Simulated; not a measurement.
# C5H8O, SMILES O=CCC1CC1: a ranking of conformers

Computed with an electronic-structure code, Python API.

The cells in order, each with its output:

```python
import dft as az
from rdkit import Chem
from rdkit.Chem import AllChem
```

```python
BASIS = "6-31G*"
FUNCTIONAL = "pbe0"
```

```python
rd = Chem.AddHs(Chem.MolFromSmiles("O=CCC1CC1"))
ids = list(AllChem.EmbedMultipleConfs(rd, numConfs=20, randomSeed=507, pruneRmsThresh=0.4))
field = [energy for _, energy in AllChem.MMFFOptimizeMoleculeConfs(rd)]
distinct = {round(e, 2): i for i, e in zip(ids, field)}
chosen = sorted(distinct.items())[:3]
found = []
for force_field, index in chosen:
    geometry = az.Crystal.molecule()
    for atom, xyz in zip(rd.GetAtoms(), rd.GetConformer(index).GetPositions()):
        geometry = geometry.atom(atom.GetSymbol(), xyz.round(5).tolist())
    model = (
        geometry.calculation()
        .basis(gaussian=BASIS)
        .functional(FUNCTIONAL)
    )
    found.append(model.run().report["free_energy_ev"])
print("conformer   MMFF (kcal/mol)   this level (eV)")
for (force_field, index), e in zip(chosen, found):
    print(f"{index:9d} {force_field - chosen[0][0]:17.2f} {(e - min(found)):17.3f}")
```

    conformer   MMFF (kcal/mol)   this level (eV)
            7              0.00             0.000
            3              0.45             0.029
            8              0.83             0.031

The conformers keep their force-field geometries. Timing: 12 s on 1 thread of Arm Neoverse V1, with other jobs on the host, peak memory 0.33 GiB.
